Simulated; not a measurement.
B–GeH–O⁺, quartet in cc-pVTZ: errors against UCCSDT(Q)

Geometry: that of the B–GeH–O, triplet, kept fixed.

```csv
atom,x (Å),y (Å),z (Å)
B,0.0000,-0.7741,1.8024
Ge,0.0000,0.2127,0.0397
O,0.0000,-0.5521,-1.4145
H,0.0000,1.7401,0.2613
```

Basis cc-pVTZ. Correlated methods freeze the noble-gas cores and the filled d shells of p-block atoms, which leaves 13 electrons in 101 orbitals. R marks a restricted (for open shells ROHF) determinant, U an unrestricted one. No spin–orbit coupling is included, and no scalar relativity.

Full CI isn't at hand for all of this; UCCSDT(Q) serves as the reference, and is uncertain by about the last step of the cluster series. The frozen core follows each run's orbitals, which can shift R against U totals by a few meV for light atoms and by up to 0.1 eV past Ca.

The UHF ⟨S²⟩ is 3.766. The T1 diagnostic (RCCSD) is 0.0337 and the largest doubles amplitude (RCCSD) is 0.044. The T1 diagnostic (UCCSD) is 0.0288.

```json
{"level": "UMP2", "E − E(UHF) (eV)": "-8.3238"}
{"level": "UCCSD", "E − E(UHF) (eV)": "-9.2858"}
{"level": "UCCSD(T)", "E − E(UHF) (eV)": "-9.6447"}
```

(1) Estimate how far UCCSDT(Q) in cc-pVTZ lies from UCCSD(T). The table doesn't fix it; the size of (T) and the diagnostics are the guide.

(1) UCCSDT(Q) in cc-pVTZ lies 77 meV below UCCSD(T), which is 22 % of the (T) step (-359 meV). T1 is raised, but (T) still catches most of what CCSD lacks. The miss exceeds 1 kcal/mol.

The other levels:

```json
{"level": "UCCSDT", "E − E(UCCSDT(Q)) (meV)": "23", "wall time": "–"}
```

Run but not shown, since their state, orbitals or frozen core can't be matched to the reference's or they repeat it: RHF, RMP2, RCCSD, RCCSD(T), BCCD(T), RCCSDT, RCCSDT(Q).

Time and hardware: 71 timed runs behind this (inputs of 4 atoms) took 1.8 s to 3.6 min of wall time each (median 16 s), on 1 to 2 threads of AMD EPYC 7R13, plus one NVIDIA H100 GPU for 56 of the runs. Among them: BCCD(T)/cc-pVTZ (5 runs), 12 to 28 s each on one NVIDIA H100 GPU, with 2 threads; CCSDT(Q)/cc-pVTZ (10 runs), 16 s to 3.6 min each on one NVIDIA H100 GPU, with 2 threads. The times give a sense of scale, and aren't a controlled comparison. The hosts and some GPUs were shared with other jobs. The program was a development build.
